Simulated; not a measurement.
# H4NSi, SMILES N[SiH2]: a composite energy at a relaxed geometry

Program: an electronic-structure code through its Python package.

The cells in order, each with its output:

**Cell 1**
```python
import itertools

import dft
from ase.data import atomic_numbers, covalent_radii
import numpy as np
```

**Cell 2**
```python
BASIS_SET = "def2-SVP"
FUNCTIONAL = "B3LYP"
```

**Cell 3**
```python
geometry_ang = [
    ("N", [-0.1416, -0.9006, -0.063]),
    ("Si", [0.2744, 0.754, 0.1667]),
    ("H", [0.5548, -1.4072, -0.4385]),
    ("H", [-0.4118, -1.2704, 0.7958]),
    ("H", [0.682, 1.2738, -1.1713]),
    ("H", [-0.9156, 1.4865, 0.6642]),
]
geometry = dft.Crystal.molecule()
for symbol, xyz in geometry_ang:
    geometry = geometry.atom(symbol, xyz)
```

**Cell 4**
```python
calculation = (
    geometry.calculation()
    .basis(gaussian=BASIS_SET)
    .functional(FUNCTIONAL)
    .spin("collinear", total=1)
    .accuracy("medium")
    .scf(lower_state_search="standard")
)
symbols = [site.symbol for site in geometry.cartesian_sites]
start = np.array([site.position_ang for site in geometry.cartesian_sites], dtype=float)
r = calculation.relax(force_tolerance=0.01).run(threads=1, pin="off").report
end = np.array(r["positions_ang"])
# pairs closer than 1.2 times the sum of covalent radii, before or after
radius = [covalent_radii[atomic_numbers[s]] for s in symbols]
span = lambda where, i, j: np.linalg.norm(where[i] - where[j])
bonded = [(i, j) for i, j in itertools.combinations(range(len(symbols)), 2) if min(span(start, i, j), span(end, i, j)) < 1.2 * (radius[i] + radius[j])]
print("pair        before    after (A)")
for i, j in bonded:
    print(f"{symbols[i]}{i}-{symbols[j]}{j}".ljust(10), f"{span(start, i, j):8.4f} {span(end, i, j):8.4f}")
```
Output:
```text
pair        before    after (A)
N0-Si1       1.7215   1.7462
N0-H2        0.9395   1.0168
N0-H3        0.9733   1.0168
Si1-H4       1.4922   1.5013
Si1-H5       1.4833   1.5013
```

**Cell 5**
```python
minimum = dft.Crystal.molecule()
for symbol, place in zip(symbols, end):
    minimum = minimum.atom(symbol, place.tolist())
at_minimum = minimum.calculation().spin("collinear", total=1)
# MP2 extrapolated to the basis limit, plus the small-basis difference CCSD(T) - MP2
level = lambda method, basis: at_minimum.basis(gaussian=basis).correlation(method).run(threads=1, pin="off").report
small, large, cluster = level("mp2", "cc-pVDZ"), level("mp2", "cc-pVTZ"), level("ccsd_t", "cc-pVDZ")
corr = lambda each: (each["free_energy_ev"] - each["reference_energy_ev"]) / 27.211386246
mp2_limit = (27 * corr(large) - 8 * corr(small)) / 19
pieces = {"HF / cc-pVTZ": large["reference_energy_ev"] / 27.211386246, "MP2 correlation, DZ-TZ limit": mp2_limit, "CCSD(T) - MP2 / cc-pVDZ": corr(cluster) - corr(small)}
for name, value in pieces.items():
    print(f"{name:32s} {value:14.6f} Ha")
print(f"{'sum':32s} {sum(pieces.values()):14.6f} Ha")
print("T1 diagnostic", round(cluster["correlation"]["coupled_cluster"]["t1_diagnostic"], 4))
```
Output:
```text
HF / cc-pVTZ                        -345.726852 Ha
MP2 correlation, DZ-TZ limit          -0.354920 Ha
CCSD(T) - MP2 / cc-pVDZ               -0.038225 Ha
sum                                 -346.119996 Ha
T1 diagnostic 0.0166
```

Reading the output:
- The settings weren't tested for convergence.
- The sum leaves out core correlation, relativity, the Hartree-Fock basis error and zero-point energy; a DZ-TZ extrapolation is rough.
- The species is open-shell (spin multiplicity 2).
- b3lyp holds the VWN-RPA fit, as in Gaussian; the form of ORCA and Turbomole is b3lyp5.
- Inner cores stay frozen, so this is valence correlation.
- For Al to Cl the sets with a tight d function, cc-pV(X+d)Z, are usual.
- An extrapolation from small basis sets is rough.
- Finished in 12 s on 1 thread of Arm Neoverse V2, on a shared host, peak memory 0.23 GiB.
